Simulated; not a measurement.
Nudged elastic band run: CH6BCl

Input file:

```yaml
crystal:
  periodic: [false, false, false]
  atoms:
    - { symbol: B, position_ang: [0.16922, -0.693751, -0.023652] }
    - { symbol: Cl, position_ang: [0.011792, -0.315988, 1.686552] }
    - { symbol: C, position_ang: [1.484795, -0.419651, -0.802557] }
    - { symbol: H, position_ang: [1.770538, -1.307575, -1.393096] }
    - { symbol: H, position_ang: [1.272922, 0.366894, -1.551962] }
    - { symbol: H, position_ang: [2.332639, -0.095132, -0.183286] }
    - { symbol: H, position_ang: [-0.814306, -1.157479, -0.54885] }
    - { symbol: H, position_ang: [-0.349365, 3.510959, 1.152274] }
    - { symbol: H, position_ang: [-0.277337, 2.781823, 1.360077] }
basis:
  gaussian: { orbitals: def2-SVP }
hamiltonian:
  xc: pbe0
neb:
  order_check: false
  images: 4
  f_tol: 0.03
  max_iterations: 60
  climbing: false
  final_atoms:
    - { symbol: B, position_ang: [0.05318968, 0.46931319, -0.42084111] }
    - { symbol: Cl, position_ang: [0.07709946, 0.23384543, 2.27564036] }
    - { symbol: C, position_ang: [1.43860242, -0.1413094, -0.80566412] }
    - { symbol: H, position_ang: [1.53772653, -1.21958895, -0.61304965] }
    - { symbol: H, position_ang: [1.48893539, -0.01911141, -1.9075933] }
    - { symbol: H, position_ang: [2.3083552, 0.39344974, -0.39692688] }
    - { symbol: H, position_ang: [-0.96203257, -0.18665517, -0.50303734] }
    - { symbol: H, position_ang: [-0.06676679, 1.66971487, -0.27853625] }
    - { symbol: H, position_ang: [-0.27421132, 1.4704417, 2.34550827] }
  initial_path:
    images:
      - { positions_ang: [[0.16922, -0.693751, -0.023652], [0.011792, -0.315988, 1.686552], [1.484795, -0.419651, -0.802557], [1.770538, -1.307575, -1.393096], [1.272922, 0.366894, -1.551962], [2.332639, -0.095132, -0.183286], [-0.814306, -1.157479, -0.54885], [-0.349365, 3.510959, 1.152274], [-0.277337, 2.781823, 1.360077]] }
      - { positions_ang: [[0.10437207, -0.41971819, -0.00026458], [0.00333479, -0.0806252, 1.9026537], [1.45016262, -0.28217743, -0.78260866], [1.76400437, -1.2352635, -1.15060185], [1.26646658, 0.34015244, -1.64613532], [2.25965857, 0.16372151, -0.20233443], [-0.89604058, -0.73847543, -0.55322212], [-0.19508966, 2.68786915, 0.81985639], [-0.15597074, 2.23461665, 1.30815687]] }
      - { positions_ang: [[0.03952413, -0.14568537, 0.02312284], [-0.00512243, 0.1547376, 2.11875541], [1.41553024, -0.14470386, -0.76266032], [1.75747073, -1.162952, -0.9081077], [1.26001116, 0.31341087, -1.74030864], [2.18667815, 0.42257501, -0.22138286], [-0.97777516, -0.31947185, -0.55759424], [-0.04081433, 1.8647793, 0.48743879], [-0.03460448, 1.6874103, 1.25623673]] }
      - { positions_ang: [[0.01631807, 0.08692746, -0.05631499], [0.00793906, 0.26470429, 2.23657308], [1.40629172, -0.08903554, -0.76328175], [1.71090844, -1.14535479, -0.75209843], [1.30321383, 0.23620979, -1.8114349], [2.18182139, 0.52029136, -0.26411103], [-1.00732048, -0.12530709, -0.54843171], [0.01570532, 1.49653048, 0.20127674], [-0.03397935, 1.42513404, 1.45332299]] }
      - { positions_ang: [[0.03475388, 0.27812033, -0.23857805], [0.04251926, 0.24927486, 2.25610672], [1.42244707, -0.11517247, -0.78447293], [1.62431749, -1.18247187, -0.68257404], [1.39607461, 0.10854919, -1.8595141], [2.24508829, 0.45687055, -0.33051895], [-0.98467653, -0.15598113, -0.52573453], [-0.02553074, 1.58312268, -0.03862976], [-0.15409533, 1.44778787, 1.89941563]] }
      - { positions_ang: [[0.05318968, 0.46931319, -0.42084111], [0.07709946, 0.23384543, 2.27564036], [1.43860242, -0.1413094, -0.80566412], [1.53772653, -1.21958895, -0.61304965], [1.48893539, -0.01911141, -1.9075933], [2.3083552, 0.39344974, -0.39692688], [-0.96203257, -0.18665517, -0.50303734], [-0.06676679, 1.66971487, -0.27853625], [-0.27421132, 1.4704417, 2.34550827]] }
```

Command:

```bash
$ dft run input.yaml --threads 1 --pin off --max-ram 2048MiB --backend cpu --events-out ev --progress --plain --runs-dir out
```

Output, in part (warnings, iteration lines, the closing report on the highest movable image, with atoms numbered from 0):

```
NEB end point (image 0): max|allowed force component| = 2.094e-2 eV/Å (the criterion of neb.relax_end_points is 1.000e-2)
NEB end point (image 5): max|allowed force component| = 1.328e-2 eV/Å (the criterion of neb.relax_end_points is 1.000e-2)
NEB iter   1: max|band force component| = 3.744e0 eV/Å  barrier→ = 2.0858 eV  barrier← = 1.2600 eV  Δτ_max = 0.1995 Å  (144 SCF iters)
NEB iter   2: max|band force component| = 2.517e0 eV/Å  barrier→ = 1.7426 eV  barrier← = 0.9168 eV  Δτ_max = 0.2000 Å  (110 SCF iters)
NEB iter   3: max|band force component| = 1.586e0 eV/Å  barrier→ = 1.4599 eV  barrier← = 0.6341 eV  Δτ_max = 0.2000 Å  (114 SCF iters)
NEB iter   4: max|band force component| = 2.723e0 eV/Å  barrier→ = 1.3230 eV  barrier← = 0.4972 eV  Δτ_max = 0.1015 Å  (108 SCF iters)
NEB iter   5: max|band force component| = 2.986e0 eV/Å  barrier→ = 1.2888 eV  barrier← = 0.4630 eV  Δτ_max = 0.0500 Å  (110 SCF iters)
NEB iter   6: max|band force component| = 2.481e0 eV/Å  barrier→ = 1.0368 eV  barrier← = 0.2110 eV  Δτ_max = 0.0995 Å  (111 SCF iters)
NEB iter   7: max|band force component| = 1.208e0 eV/Å  barrier→ = 0.8901 eV  barrier← = 0.0643 eV  Δτ_max = 0.1220 Å  (108 SCF iters)
NEB iter   8: max|band force component| = 4.389e-1 eV/Å  barrier→ = 0.8812 eV  barrier← = 0.0554 eV  Δτ_max = 0.2000 Å  (110 SCF iters)
NEB iter   9: max|band force component| = 1.139e0 eV/Å  barrier→ = 0.8726 eV  barrier← = 0.0468 eV  Δτ_max = 0.0991 Å  (109 SCF iters)
NEB iter  10: max|band force component| = 2.861e-1 eV/Å  barrier→ = 0.8672 eV  barrier← = 0.0414 eV  Δτ_max = 0.0905 Å  (104 SCF iters)
NEB iter  11: max|band force component| = 2.693e-1 eV/Å  barrier→ = 0.8662 eV  barrier← = 0.0404 eV  Δτ_max = 0.0539 Å  (107 SCF iters)
NEB iter  12: max|band force component| = 2.131e-1 eV/Å  barrier→ = 0.8666 eV  barrier← = 0.0408 eV  Δτ_max = 0.0318 Å  (112 SCF iters)
NEB iter  13: max|band force component| = 9.196e-2 eV/Å  barrier→ = 0.8659 eV  barrier← = 0.0401 eV  Δτ_max = 0.0304 Å  (100 SCF iters)
NEB iter  14: max|band force component| = 7.677e-2 eV/Å  barrier→ = 0.8662 eV  barrier← = 0.0403 eV  Δτ_max = 0.0255 Å  (95 SCF iters)
NEB iter  15: max|band force component| = 2.882e-2 eV/Å  barrier→ = 0.8658 eV  barrier← = 0.0400 eV  Δτ_max = 0.0000 Å  (201 SCF iters)
Total energy: -14321.41420307 eV, -526.3022645597 hartree
Atom 0 at    -0.029228     0.353284    -0.398849 Å, force    -0.005255     0.008065    -0.010301 eV/Å
Atom 1 at     0.181051     0.503051     2.616781 Å, force    -0.004044    -0.002939    -0.000515 eV/Å
Atom 2 at     1.395250    -0.120570    -0.799077 Å, force     0.007342    -0.000315    -0.005637 eV/Å
Atom 3 at     1.503672    -1.200639    -0.964838 Å, force     0.004784    -0.001464     0.008344 eV/Å
Atom 4 at     1.640339     0.401187    -1.745806 Å, force    -0.001537    -0.014353    -0.007258 eV/Å
Atom 5 at     2.157704     0.222589    -0.080792 Å, force     0.001455     0.005151    -0.012409 eV/Å
Atom 6 at    -1.015698    -0.343025    -0.446900 Å, force     0.002467     0.000894     0.000523 eV/Å
Atom 7 at    -0.202282     1.529862    -0.120573 Å, force     0.003571     0.005408    -0.016454 eV/Å
Atom 8 at    -0.029909     1.324362     1.635553 Å, force    -0.008784    -0.000446     0.043706 eV/Å
Dipole moment:     0.109765     0.126764    -0.223174 e Å
```

The forces met the threshold. No image climbed, so the highest image needn't sit at the top of the path. The orbitals stay closed-shell, which can raise the energy where a bond breaks towards radicals; this wasn't checked here.

Final band (atoms are numbered from 1 in the order of the input):

```json
{"image": "0", "path coordinate (Å)": "0.00", "energy (eV)": "0.00", "B1–Cl2 (Å)": "1.76", "H8–H9 (Å)": "0.76", "B1–H8 (Å)": "4.40"}
{"image": "1", "path coordinate (Å)": "1.18", "energy (eV)": "0.00", "B1–Cl2 (Å)": "1.76", "H8–H9 (Å)": "0.76", "B1–H8 (Å)": "3.56"}
{"image": "2", "path coordinate (Å)": "2.36", "energy (eV)": "0.07", "B1–Cl2 (Å)": "1.77", "H8–H9 (Å)": "0.76", "B1–H8 (Å)": "2.48"}
{"image": "3", "path coordinate (Å)": "3.54", "energy (eV)": "0.81", "B1–Cl2 (Å)": "2.01", "H8–H9 (Å)": "0.89", "B1–H8 (Å)": "1.42"}
{"image": "4", "path coordinate (Å)": "4.72", "energy (eV)": "0.87", "B1–Cl2 (Å)": "3.03", "H8–H9 (Å)": "1.78", "B1–H8 (Å)": "1.22"}
{"image": "5", "path coordinate (Å)": "5.90", "energy (eV)": "0.83", "B1–Cl2 (Å)": "2.71", "H8–H9 (Å)": "2.64", "B1–H8 (Å)": "1.21"}
```

The run took 120 s on 1 thread of Arm Neoverse V2 (shared host), peak memory 0.16 GiB.
